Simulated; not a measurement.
Basis-set extrapolation for C₄H₈O, SMILES `CC(C)C=O` (PBE0-D4/def2-TZVP geometry, frozen core, the Gaussian-basis code of the program). Multiplicity 1, RHF reference.

```
                      def2-TZVPP   def2-QZVPP
                 HF  -231.078750  -231.089567
    MP2 correlation    -0.914365    -0.975657
CCSD(T) correlation    -0.993689      not run
```

Energies in hartree. Use E(X) = E(∞) + A·exp(−7.88·√X) for Hartree–Fock and E(X) = E(∞) + B·X^(−2.97) for correlation, with X = 3 and 4, and add CCSD(T) minus MP2 of the smaller set to the MP2 limit.

What is the CCSD(T) energy at the basis-set limit?

HF limit: -231.089567 + (-0.010817) × 0.13774 = -231.09106. MP2 limit: -0.975657 + (-0.061292) × 0.74074 = -1.02106. Higher-order term: -0.993689 − (-0.914365) = -0.07932. Total: -232.19144 hartree, 312.4 kJ/mol below CCSD(T)/def2-TZVPP.

Wall times of runs on this molecule (13 atoms): PBE0-D4/def2-TZVPP single point, 1.9 s; CCSD(T)/def2-TZVPP single point, 56 s. They ran on 4 threads of Intel Xeon 6975P-C. The hosts were shared, so the times are rough. The program was a development build.
